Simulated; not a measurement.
Input file:

```yaml
crystal:
  periodic: [false, false, false]
  atoms:
    - {symbol: Al, position_ang: [0.000000, 0.000000, 0.000000]}
    - {symbol: As, position_ang: [0.000000, 0.000000, 2.701000]}
basis:
  gaussian: {orbitals: 6-31G, point_charges: [{charge: -0.50, position_ang: [3.174, 0.952, -0.873]}]}
magnetization: {spin_polarized: false, initial_magnetization: 1}
correlation: {method: bccd, electrons: all}
output: {forces: true}
```

```sh
$ dft run in.yaml --threads 1 --pin off --events-out ev --progress --plain --max-ram 2393MiB
```

(1) One thing in this input was set wrong on purpose, beside settings that are merely unusual. What is the gravest fault, and what does the program do?

Results:

(1) Multiplicity of wrong parity. How the run ends: refused.
```
Error: a molecule whose nuclei and cores have a total charge of 46 cannot have a net charge of 0 together with 1 unpaired electrons
```

Timing: the BCCD/6-31G run behind this (2 atoms in its input) lasted 0.03 s of wall time on one thread of Arm Neoverse N1. The host was shared, and the program was a development build.
